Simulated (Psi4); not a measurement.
**CH4N (SMILES [CH2]N) at U-revPBE/def2-TZVP**

What is the vertical ionisation energy of CH4N at U-revPBE/def2-TZVP? 

Program for the calculation: Psi4 1.11.

3 further runs of the same task are left out: 3 that didn't finish.

**1. Starting point**

The species is CH4N (6 atoms), meant as a doublet with charge 0. SMILES: `[CH2]N`. The coordinates come from a PBE0-D4/def2-TZVP relaxation. This is one conformer, not always the lowest.

Bond lengths: C1–N2 1.386 Å, C1–H3 1.082 Å, C1–H4 1.082 Å, N2–H5 1.008 Å, N2–H6 1.008 Å. Angles: C1–N2–H5 115.5°, C1–N2–H6 115.5°, N2–C1–H3 116.9°, N2–C1–H4 116.8°, H5–N2–H6 111.4°, H3–C1–H4 118.6°.

**2. A single-point energy at U-revPBE/def2-TZVP**

job.json reads:

```json
{
  "schema_name": "qcschema_input",
  "schema_version": 1,
  "molecule": {
    "schema_name": "qcschema_molecule",
    "schema_version": 2,
    "symbols": ["C", "N", "H", "H", "H", "H"],
    "geometry": [-0.60452339, -1.07978951, -0.36925248, 0.6961751, 1.0287669, 0.48017941, -2.42924293, -1.44186103, 0.47734482, 0.52005263, -2.66999404, -0.9894606, 2.26842724, 1.47134076, -0.49964359, -0.37133118, 2.57059445, 0.81333812],
    "molecular_charge": 0,
    "molecular_multiplicity": 2,
    "fix_symmetry": "c1",
    "fix_com": true,
    "fix_orientation": true
  },
  "driver": "energy",
  "model": {
    "method": "revpbe",
    "basis": "def2-TZVP"
  },
  "keywords": {
    "reference": "uks",
    "puream": true,
    "e_convergence": 1e-09,
    "d_convergence": 1e-08,
    "scf_type": "pk",
    "dft_radial_points": 99,
    "dft_spherical_points": 590,
    "maxiter": 100,
    "scf_properties": ["MAYER_INDICES", "LOWDIN_CHARGES", "WIBERG_LOWDIN_INDICES"]
  }
}
```

Command:

```
$ psi4 --qcschema job.json -n 1 --memory 1600MB
```

stdout:

```text
[...]
  Running in c1 symmetry.
[...]
  Nuclear repulsion =   37.294117782314643
[...]
  Multiplicity = 2
[...]
  Nalpha       = 9
  Nbeta        = 8
[...]
    Number of basis functions: 86
[...]
   @UKS iter   1:   -94.86499642247956   -1.03463e-01   1.00364e-02 ADIIS/DIIS
[...]
   @UKS iter  12:   -95.21256939043252   -4.46221e-12   3.85589e-09 DIIS
[...]
   @S^2 Observed:                7.530260901E-01
[...]
    Orbital Energies [Eh]
    ---------------------
    Alpha Occupied:
       1A    -14.003654     2A     -9.895799     3A     -0.827156
       4A     -0.580903     5A     -0.472090     6A     -0.402904
       7A     -0.335684     8A     -0.296659     9A     -0.108317
    Alpha Virtual:
      10A      0.012714    11A      0.060004    12A      0.069844
      13A      0.127961    14A      0.160141    15A      0.209810
      16A      0.220316    17A      0.257741    18A      0.272601
      19A      0.328812    20A      0.352703    21A      0.362254
      22A      0.425719    23A      0.440382    24A      0.469614
      25A      0.490864    26A      0.532758    27A      0.704821
[...]
  @UKS Final Energy:   -95.21256939043252
   => Energetics <=
    Nuclear Repulsion Energy =             37.2941177823146433
    One-Electron Energy =                -201.4174706057763728
    Two-Electron Energy =                  82.7045667705034475
    DFT Exchange-Correlation Energy =     -13.7937833374742205
    Empirical Dispersion Energy =           0.0000000000000000
    VV10 Nonlocal Energy =                  0.0000000000000000
    Total Energy =                        -95.2125693904325203
[...]
 Multipole Moments:
 ------------------------------------------------------------------------------------
     Multipole            Electronic (a.u.)      Nuclear  (a.u.)        Total (a.u.)
 ------------------------------------------------------------------------------------
 L = 1.  Multiply by 2.5417464519 to convert [e a0] to [Debye]
 Dipole X            :         -1.0597222            1.2339911            0.1742689
 Dipole Y            :         -0.1826143            0.6527114            0.4700970
 Dipole Z            :         -0.9905020            0.9473197           -0.0431823
 Magnitude           :                                                    0.5032152
[...]
```

The result, in JSON:

```text
{
 "driver": "energy",
 "model": {
  "method": "revpbe",
  "basis": "def2-TZVP"
 },
 "success": true,
 "return_result": -95.21256939043252,
 "properties": {
  "calcinfo_nbasis": 86,
  "calcinfo_nmo": 86,
  "calcinfo_nalpha": 9,
  "calcinfo_nbeta": 8,
  "calcinfo_natom": 6,
  "nuclear_repulsion_energy": 37.29411778231464,
  "return_energy": -95.21256939043252,
  "scf_one_electron_energy": -201.41747060577637,
  "scf_two_electron_energy": 82.70456677050345,
  "scf_xc_energy": -13.79378333747422,
  "scf_dipole_moment": [0.1742688822568892, 0.4700970327423608, -0.04318225675068321],
  "scf_total_energy": -95.21256939043252,
  "scf_iterations": 12
 }
}
```

It took 63 s on 1 thread of Intel Xeon at 2.50GHz (Skylake/Cascade Lake), shared host; peak memory 0.73 GiB.

**3. The singlet cation: energy and gradient at revPBE/def2-TZVP**

job.json reads:

```json
{
 "schema_name": "qcschema_input",
 "schema_version": 1,
 "molecule": {
  "schema_name": "qcschema_molecule",
  "schema_version": 2,
  "symbols": ["C", "N", "H", "H", "H", "H"],
  "geometry": [-0.60452339, -1.07978951, -0.36925248, 0.6961751, 1.0287669, 0.48017941, -2.42924293, -1.44186103, 0.47734482, 0.52005263, -2.66999404, -0.9894606, 2.26842724, 1.47134076, -0.49964359, -0.37133118, 2.57059445, 0.81333812],
  "molecular_charge": 1,
  "molecular_multiplicity": 1,
  "fix_symmetry": "c1"
 },
 "driver": "gradient",
 "model": {
  "method": "revpbe",
  "basis": "def2-TZVP"
 },
 "keywords": {
  "puream": true,
  "e_convergence": 1e-09,
  "d_convergence": 1e-08,
  "scf_type": "pk",
  "dft_radial_points": 99,
  "dft_spherical_points": 590,
  "scf_properties": ["LOWDIN_CHARGES", "MULLIKEN_CHARGES", "WIBERG_LOWDIN_INDICES"]
 }
}
```

Command:

```
$ psi4 --qcschema job.json -n 1 --memory 1600MB
```

stdout, shortened:

```text
[...]
  Running in c1 symmetry.
[...]
  Nuclear repulsion =   37.294117782314643
[...]
  Multiplicity = 1
[...]
  Nalpha       = 8
  Nbeta        = 8
[...]
    Number of basis functions: 86
[...]
   @RKS iter   1:   -94.81539075844631   -5.38569e-02   6.88846e-03 DIIS/ADIIS
[...]
   @RKS iter  10:   -94.95809840994821   -2.80380e-11   9.98275e-09 DIIS
[...]
  @RKS Final Energy:   -94.95809840994821
   => Energetics <=
    Nuclear Repulsion Energy =             37.2941177823146433
    One-Electron Energy =                -196.0286941500346245
    Two-Electron Energy =                  77.2331067490129755
    DFT Exchange-Correlation Energy =     -13.4566287912412221
    Empirical Dispersion Energy =           0.0000000000000000
    VV10 Nonlocal Energy =                  0.0000000000000000
    Total Energy =                        -94.9580984099482066
[...]
 Multipole Moments:
 ------------------------------------------------------------------------------------
     Multipole            Electronic (a.u.)      Nuclear  (a.u.)        Total (a.u.)
 ------------------------------------------------------------------------------------
 L = 1.  Multiply by 2.5417464519 to convert [e a0] to [Debye]
 Dipole X            :          0.0975541           -0.1709348           -0.0733808
 Dipole Y            :          0.2432357           -0.1272378            0.1159979
 Dipole Z            :         -0.0073316           -0.2373472           -0.2446788
 Magnitude           :                                                    0.2805494
[...]
  Mulliken Charges: (a.u.)
   Center  Symbol    Alpha    Beta     Spin     Total
       1     C     2.96304  2.96304  0.00000  0.07391
       2     N     3.58209  3.58209  0.00000 -0.16419
       3     H     0.38307  0.38307  0.00000  0.23387
[...]
  -Total Gradient:
     Atom            X                  Y                   Z
    ------   -----------------  -----------------  -----------------
       1       -0.054486831128    -0.050038720869    -0.067476476514
       2        0.057522957383     0.062934923007     0.062935563884
       3        0.015167544143    -0.004887364953     0.007466354438
       4       -0.003779422899     0.002981383129     0.016893704599
       5       -0.023732538851     0.001392404390    -0.001690906497
       6        0.009308375099    -0.012382619602    -0.018128076057
[...]
```

The result, in JSON:

```text
{
 "driver": "gradient",
 "model": {
  "method": "revpbe",
  "basis": "def2-TZVP"
 },
 "success": true,
 "return_result": [-0.05448683112844771, -0.050038720869418546, -0.06747647651417152, 0.05752295738260224, 0.06293492300731052, 0.06293556388387633, 0.015167544143005057, -0.004887364952938386, 0.00746635443840829, -0.0037794228993988654, 0.002981383128991627, 0.016893704599293013, -0.023732538850881668, 0.0013924043898153465, -0.0016909064965929532, 0.009308375099203237, -0.01238261960211895, -0.01812807605687823],
 "properties": {
  "calcinfo_nbasis": 86,
  "calcinfo_nmo": 86,
  "calcinfo_nalpha": 8,
  "calcinfo_nbeta": 8,
  "calcinfo_natom": 6,
  "nuclear_repulsion_energy": 37.29411778231464,
  "return_energy": -94.9580984099482,
  "return_gradient": [-0.05448683112844771, -0.050038720869418546, -0.06747647651417152, 0.05752295738260224, 0.06293492300731052, 0.06293556388387633, 0.015167544143005057, -0.004887364952938386, 0.00746635443840829, -0.0037794228993988654, 0.002981383128991627, 0.016893704599293013, -0.023732538850881668, 0.0013924043898153465, -0.0016909064965929532, 0.009308375099203237, -0.01238261960211895, -0.01812807605687823],
  "scf_one_electron_energy": -196.02869415003462,
  "scf_two_electron_energy": 77.23310674901298,
  "scf_xc_energy": -13.456628791241222,
  "scf_dipole_moment": [-0.07338077789930281, 0.1159978937235614, -0.2446788381449007],
  "scf_total_energy": -94.9580984099482,
  "scf_total_gradient": [-0.05448683112844771, -0.050038720869418546, -0.06747647651417152, 0.05752295738260224, 0.06293492300731052, 0.06293556388387633, 0.015167544143005057, -0.004887364952938386, 0.00746635443840829, -0.0037794228993988654, 0.002981383128991627, 0.016893704599293013, -0.023732538850881668, 0.0013924043898153465, -0.0016909064965929532, 0.009308375099203237, -0.01238261960211895, -0.01812807605687823],
  "scf_iterations": 10
 }
}
```

Run time: 51 s. Hardware: 1 thread of Intel Xeon at 2.50GHz (Skylake/Cascade Lake), shared host; peak memory 0.73 GiB.

**4. Summary of results**

Level: U-revPBE/def2-TZVP.

| quantity | value |
| --- | --- |
| doublet CH4N: total energy | -95.21257 Eh |
| doublet CH4N: dipole moment | 1.28 D |
| doublet CH4N: HOMO energy (highest over α and β) | -2.95 eV |
| doublet CH4N: LUMO energy (lowest over α and β) | -1.16 eV |
| doublet CH4N: ⟨S²⟩ | 0.753 |
| singlet cation: total energy | -94.95810 Eh |
| singlet cation: HOMO energy | -16.43 eV |
| singlet cation: LUMO energy | -10.90 eV |
| singlet cation: HOMO–LUMO gap | 5.52 eV |
| singlet cation: largest force on an atom | 5.449 eV/Å |
| vertical ionisation energy (to the singlet cation) | 6.925 eV |

The vertical ionisation energy comes to 6.92 eV (160 kcal/mol). Mulliken charges (singlet cation) run from -0.16 on N2 to +0.31 on H5.
